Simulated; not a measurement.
Two structures of CH4O3, closed shell, reached by relaxing down either side of one saddle point (PBE0-D4/def2-TZVP). Energies are electronic, without zero-point energy. Program: an electronic-structure code. Basis: def2-TZVPP and def2-QZVPP. Cores are frozen in the correlated methods. Extrapolation: Hartree–Fock as exp(−7.88 √X), correlation as X^−2.97. First:

H1  (-0.843, -0.243, 0.396)
O2  (-0.644, -1.156, 0.058)
C3  (0.469, -1.099, -0.641)
H4  (0.737, -2.087, -1.040)
O5  (1.132, -0.110, -0.837)
H6  (0.182, 1.354, 0.070)
O7  (-0.638, 1.462, 0.583)
H8  (-0.395, 1.880, 1.411)
(Å)

Second:

```
8
angstrom
H -1.0521 0.5028 0.7147
O -0.5768 -1.2880 0.0554
C 0.4167 -1.1353 -0.6140
H 0.9189 -1.9620 -1.1353
O 1.0394 0.0048 -0.8211
H 0.5499 0.7175 -0.3311
O -0.7132 1.4103 0.6216
H -0.5828 1.7501 1.5097
```

Problem. Which bonds change from the first to the second?

Solution. CH₂O₂ ([O][CH][OH]) + H₂O → CH₂O₂ ([O][CH][OH]) + H₂O; bonds formed: H1–O7, O5–H6; bonds broken: H1–O2, H6–O7.

Problem. Give the saddle point's structure and its height above each. (To be estimated.)

Solution. By the calculation: 15.43 kcal/mol above the first and 15.43 kcal/mol above the second (CCSD(T) at an estimated basis limit (MP2 extrapolated from triple and quadruple zeta, plus CCSD(T) − MP2 in triple zeta)).
```xyz
8
angstrom
H -0.8662 0.1347 0.4810
O -0.6623 -1.0851 0.1217
C 0.3965 -0.9939 -0.5531
H 0.8019 -1.9145 -0.9923
O 1.0240 0.0777 -0.7592
H 0.3059 0.9430 -0.1312
O -0.6202 1.2619 0.4785
H -0.3794 1.5764 1.3546
```

No T1 diagnostic of these runs exceeds 0.016.

Labels in which every atom is bracketed show which atoms are joined, not bond orders.

For scale, one of the runs: CCSD(T)/def2-TZVPP, 180 basis functions, launched by `dft run in.yaml --threads 2 --pin off --events-out ev --progress --plain --max-ram 4352MiB`. Time: 20 s of wall clock on 2 CPU threads; the host was shared. Peak host memory: 2 GiB.
